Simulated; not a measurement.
## Counterpoise correction, worked out

The pair of NH₄⁺ (SMILES [NH4+], atoms 1–5) and CO₂ (SMILES O=C=O, atoms 6–8), both closed shells, in one local arrangement (a lower one may exist), relaxed at PBE0-D4/def2-TZVP:

```
8
angstrom
N -0.0199 -0.0998 -1.4907
H -0.2825 0.8024 -1.8919
H -0.6984 -0.8072 -1.7790
H -0.0054 -0.0310 -0.4577
H 0.9067 -0.3630 -1.8310
O 0.0451 0.2453 3.6325
C 0.0333 0.1667 2.4915
O 0.0213 0.0865 1.3264
```

Basis: def2-TZVPPD; cores frozen in the correlated methods.

CCSD(T) total energies in eV:

| system | geometry | basis functions | energy |
| --- | --- | --- | --- |
| pair | pair | all | -6671.39115 |
| NH₄⁺ | as in the pair | all (partner as ghosts) | -1546.06960 |
| CO₂ | as in the pair | all (partner as ghosts) | -5124.91674 |
| NH₄⁺ | as in the pair | its own | -1546.06512 |
| CO₂ | as in the pair | its own | -5124.89935 |
| NH₄⁺ | free (PBE0-D4 minimum) | its own | -1546.06872 |
| CO₂ | free (PBE0-D4 minimum) | its own | -5124.91564 |

(1) Work out the interaction energy with and without the counterpoise correction, the superposition error, and the binding energy from the relaxed fragments.

The T1 diagnostic stays at or below 0.019.

Answers

(1) Without correction: -6671.39115 − (-1546.06512) − (-5124.89935) = -0.42668 eV.
With correction (each fragment in the whole basis): -6671.39115 − (-1546.06960) − (-5124.91674) = -0.40481 eV = -9.34 kcal/mol.
The superposition error is the difference, 0.02187 eV, 5 % of the uncorrected value: each fragment borrows its partner's functions.
Deformation from the free shapes: 0.00360 eV for NH₄⁺ and 0.01629 eV for CO₂.
Binding energy from relaxed fragments: -0.40481 + 0.00360 + 0.01629 = -0.38492 eV = -8.88 kcal/mol (electronic, without zero-point energy; negative means bound). For comparison, the corrected interaction energy by CCSD(T) at an estimated basis limit (MP2 extrapolated from triple and quadruple zeta, plus CCSD(T) − MP2 in triple zeta) is -0.418 eV; triple zeta with the correction binds less.

For scale, one of the runs: CCSD(T)/def2-TZVPPD, 222 basis functions, launched by `dft run in.yaml --threads 4 --pin off --events-out ev --progress --plain --max-ram 9574MiB`. Hardware: 4 CPU threads of an Arm Neoverse V1, shared host. Wall time 68 s; peak host memory 3.7 GiB.
